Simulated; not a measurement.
The input, for the program:

```yaml
crystal:
  periodic: [false, false, false]
  atoms:
    - {symbol: N, position_ang: [-0.136074, 0.000000, 0.665268]}
    - {symbol: C, position_ang: [0.113118, 0.000000, -0.676644]}
    - {symbol: H, position_ang: [0.707513, 0.000000, 1.248296]}
    - {symbol: H, position_ang: [-0.082257, 0.926855, -1.215074]}
    - {symbol: H, position_ang: [-0.082257, -0.926855, -1.215074]}
basis:
  gaussian: {orbitals: STO-3G, fitting: {mean_field: def2-universal-jkfit}}
total_charge: 1
magnetization: {spin_polarized: false, initial_magnetization: 1}
correlation: {method: fic_mrcisd_q_relaxed, electrons: all, active_space: {window: {electrons: 5, orbitals: 8}}}
```

```sh
$ dft run in.yaml --threads 1 --pin off --events-out ev --progress --plain --max-ram 2393MiB
```

Problem. Roughly how long does this take on 1 thread of Arm Neoverse V2, shared host, and how much host memory?

Solution. 4.9 s wall and 0.18 GiB.

```
206 factors; integrals over basis functions are off by at most 4.4e-3 eV
mean field evaluation 1: about -2515.2799 eV, gradient 2.4e1 eV
mean field evaluation 2: about -2516.8353 eV, gradient 1.8e1 eV
mean field evaluation 4: about -2517.8263 eV, gradient 4.5e-1 eV
mean field evaluation 8: about -2511.9615 eV, gradient 2.7e1 eV
mean field evaluation 16: about -2515.1423 eV, gradient 1.7e-6 eV
mean field -2517.82841936 eV, -92.5284877662 hartree, gradient 2.9e-6 eV, S^2 0.750000; 2 other end points of the search recorded, 0 dependent functions left out
reference -2517.82841936 eV, -92.5284877662 hartree; 8, 7 occupied and 5, 6 virtual orbitals, 206 factors
state -2519.84258237 eV, -92.6025068913 hartree
contracted CI cycle   1: correlation 0.00000000 eV, 0.0000000000 hartree, residual 1.01e1 eV
contracted CI cycle   2: correlation -1.76029389 eV, -0.0646896072 hartree, residual 2.90e0 eV
contracted CI cycle   3: correlation -1.89280640 eV, -0.0695593522 hartree, residual 8.96e-1 eV
contracted CI cycle   4: correlation -1.90477182 eV, -0.0699990732 hartree, residual 4.28e-1 eV
contracted CI cycle   5: correlation -1.90743459 eV, -0.0700969284 hartree, residual 1.62e-1 eV
contracted CI cycle   6: correlation -1.90789321 eV, -0.0701137824 hartree, residual 6.09e-2 eV
contracted CI cycle   7: correlation -1.90796729 eV, -0.0701165047 hartree, residual 2.89e-2 eV
contracted CI cycle   8: correlation -1.90798149 eV, -0.0701170263 hartree, residual 1.29e-2 eV
contracted CI cycle   9: correlation -1.90798353 eV, -0.0701171013 hartree, residual 4.90e-3 eV
contracted CI cycle  10: correlation -1.90798388 eV, -0.0701171145 hartree, residual 1.76e-3 eV
state -2519.84258237 eV, -92.6025068913 hartree; corrected -2521.83465207 eV, -92.6757141028 hartree
Total energy: -2521.83465207 eV, -92.6757141028 hartree
```

Natural occupations: 1.9759 1.8644 0.9994 0.1332 0.0240 0.0019 0.0010 0.0001.
